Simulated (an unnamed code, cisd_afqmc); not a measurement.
Species: BF3, charge 0, singlet. BF3 (trifluoroborane, SMILES FB(F)F).
B3LYP-D3(BJ)/def2-TZVP minimum from the unnamed code:
```xyz
4

B      0.0000     0.0000     0.0000
F      0.0168     1.3152     0.0316
F      1.1308    -0.6724    -0.0050
F     -1.1476    -0.6428    -0.0266
```
Charge 0, spin multiplicity 1.

Atomisation energy term by term, kcal/mol (programs: unnamed code, cisd_afqmc). Radicals and triplets start from unrestricted determinants; spin-orbit coupling is neglected. Cores are frozen in correlated methods. Rows without X2C or -DK are non-relativistic. The Monte Carlo rows (phaseless AFQMC, CISD trial, step 0.005/hartree) carry one-sigma bars that omit the constraint's bias. Outlying blocks are dropped, and bars are widened where a walk drifts. Over all cases where full CI ran beside it in this data, AFQMC minus full CI had a median of +0.1 mEh and passed +0.4 mEh in a tenth of the cases. CBS(X,Y): correlation extrapolated as X^-3, Hartree-Fock from the larger set (Q,5: extrapolated as (X+1)exp(-9√X)). A bracket is a step between two methods taken in the basis named. 'core' is core correlation in cc-pwCVTZ, 'X2C' scalar relativity in cc-pVTZ-DK, both at CCSD(T). Where a partner has so few electrons that a lower coupled-cluster level is exact, that level stands in.

```
term                                                basis  kcal/mol
-----------------------  --------------------------------  --------
Hartree-Fock                         CBS(cc-pVQZ,cc-pV5Z)    362.43
CCSD correlation                     CBS(cc-pVQZ,cc-pV5Z)     98.11
(T)                                  CBS(cc-pVQZ,cc-pV5Z)      8.52
CCSDT(Q) - CCSD(T)                                cc-pVDZ      0.53
core correlation                                cc-pwCVTZ      1.70
scalar relativity                         X2C, cc-pVTZ-DK     -0.69
minus zero-point energy  B3LYP-D3(BJ)/def2-TZVP, harmonic     -7.77
sum: D0                                                       462.8
```

The step beyond CCSD(T) by other levels: AFQMC/CISD in cc-pVTZ 0.19 ± 0.34; AFQMC/CISD in cc-pVQZ 0.14 ± 0.23 kcal/mol.
